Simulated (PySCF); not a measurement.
Identify the compound

An unknown has the formula C5H8. Its calculated NMR data are:

1H NMR (300 MHz, computed): δ 5.35 (tt, J = 9.4, 8.1 Hz, 1H), 4.85 (dt, J = 8.1, 3.0 Hz, 2H), 2.10 (dqt, J = 9.4, 8.4, 3.0 Hz, 2H), 1.02 (t, J = 8.4 Hz, 3H).

13C{1H} NMR (computed): δ 226.7, 99.9, 78.5, 28.7, 17.8.

Theory: shieldings: GIAO PBE0/pcSseg-2, structure optimised with PBE0-D3(BJ)/def2-TZVP, spin–spin couplings from B3LYP/pcJ-2 (without the spin–dipole term), in PySCF 2.14 (no solvent model, no relativistic terms, rapidly exchanging positions averaged, one conformer).

Chemical shifts δ = σref − σ; 1H (σref 31.52), 13C (σref 186.03) against TMS, all at this level.

Task: Which candidate is it?
A. C1C[C@H]2C[C@@H]12
B. C=C=CCC
C. C=C=C(C)C
D. C=CC(=C)C
E. C=C1CCC1
F. C1CC12CC2

Result: B. 

- The formula gives 2 degrees of unsaturation (no ring in the answer).
- 5 carbon signals for 5 carbons: no two carbons are equivalent.
- Carbon types of the structure: 1 × C, 1 × CH, 2 × CH2, 1 × CH3, which accounts for all hydrogens.
- δC 226.7: central carbon of an allene; the central sp carbon of an allene is among the most deshielded carbons of hydrocarbons.
- δC 99.9, 78.5: terminal carbon of a cumulated C=C=C unit.
- δC 28.7: allylic sp3 CH2; saturated and bonded to C and H only.
- δC 17.8: methyl carbon; saturated and bonded to C and H only.
- δH 2.10: hydrogen on an allylic sp3 CH2; allylic position.
- The protons at 5.35 and 2.10 share a coupling of 9.4 Hz (vicinal).
- The protons at 2.10 and 1.02 share a coupling of 8.4 Hz (vicinal).

The others: C=CC(=C)C would give 6 signals for carbon-bound and other non-exchanging H, not 4; C1CC12CC2 would give 2 carbon signals, not 5; C1C[C@H]2C[C@@H]12 would give 3 carbon signals, not 5; C=C=C(C)C would give 4 carbon signals, not 5; C=C1CCC1 would give 4 carbon signals, not 5.

Multiplet labels drop couplings under 1 Hz and merge nearly equal ones. Shifts are as computed. Against solution values, carbons near 30 ppm lie about +3 ppm off and those near 130 ppm about +9 ppm. Of 1309 compounds with measured shifts, 239 miss one by over three times the rms of a fit or turn the order of signals round; such compounds aren't used in these exercises. Couplings across =CH–CH2 type bonds come from one rotamer and its mirror image, and can be 1–2 Hz further off.

Wall times with 13 atoms in the input: PBE0/pcSseg-2 NMR shielding (6 runs), 27 to 77 s each; B3LYP/pcJ-2 indirect spin-spin coupling, 1.9 min. They ran on 2 threads of various AMD EPYC and Intel Xeon processors. Each time covers all that its run computed. The hosts were shared, so the times are rough.
